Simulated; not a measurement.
Input (PBE0/STO-3G):

Input:
```yaml
crystal:
  periodic: [false, false, false]
  atoms:
    - {symbol: S, position_ang: [-0.00000000, -0.00000000, -0.07935692]}
    - {symbol: H, position_ang: [0.00000000, 0.00000000, 1.26971067]}
basis:
  gaussian:
    orbitals: STO-3G
hamiltonian:
  xc: {name: PBE0}
total_charge: -1
```

End of the output:

```
Functional definition: PBE0
integrals: 0.00 GiB planned
102 factors; integrals over basis functions are off by at most 1.7e-5 eV
mean field: 0.04 GiB planned
mean field evaluation 1: about -10721.4422 eV, gradient 5.0e0 eV
mean field evaluation 2: about -10721.5415 eV, gradient 2.5e0 eV
mean field evaluation 4: about -10721.5707 eV, gradient 2.2e-2 eV
mean field evaluation 8: about -10721.5704 eV, gradient 3.5e-6 eV
mean field -10721.57040253 eV, -394.0104449515 hartree, gradient 3.5e-6 eV, S^2 0.000000; 0 other end points of the search recorded, 0 dependent functions left out
reference -10721.57040956 eV, -394.0104452098 hartree; 9, 9 occupied and 1, 1 virtual orbitals, 102 factors
Total energy: -10721.57040956 eV, -394.0104452098 hartree
```
